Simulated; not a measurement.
input.yaml

```yaml
crystal:
  periodic: [false, false, false]
  atoms:
    - { symbol: Si, position_ang: [-0.2889, -0.3677, -0.2848] }
    - { symbol: F, position_ang: [0.6509, 0.0551, 1.4297] }
    - { symbol: H, position_ang: [-0.1111, -0.5768, -1.716] }
    - { symbol: H, position_ang: [-0.4703, -1.6829, 0.3058] }
    - { symbol: Cl, position_ang: [-1.8866, 0.7834, 0.0427] }
    - { symbol: H, position_ang: [1.0996, 0.8025, 0.5908] }
    - { symbol: H, position_ang: [1.0065, 0.9866, -0.3682] }
magnetization:
  spin_polarized: true
basis:
  gaussian: { orbitals: STO-3G }
hamiltonian:
  xc: b3lyp
relax:
  f_tol: 0.15
  max_steps: 25
  restrain:
    - { distance: [0, 6], at: 1.42, k: 30.0 }
    - { distance: [5, 1], at: 0.88, k: 30.0 }
    - { distance: [0, 1], at: 2.98, k: 30.0 }
    - { distance: [5, 6], at: 1.92, k: 30.0 }
```

Command:

```bash
$ dft run input.yaml --threads 1 --pin off --max-ram 2048MiB --backend cpu --events-out ev --progress --plain --runs-dir out
```

Hardware: 1 thread of Intel(R) Xeon(R) Platinum 8488C (Sapphire Rapids), with other jobs on the host.

Roughly how long does this run take, and how much memory?

9.6 s, with a peak of 0.15 GiB, for 7 ionic steps.
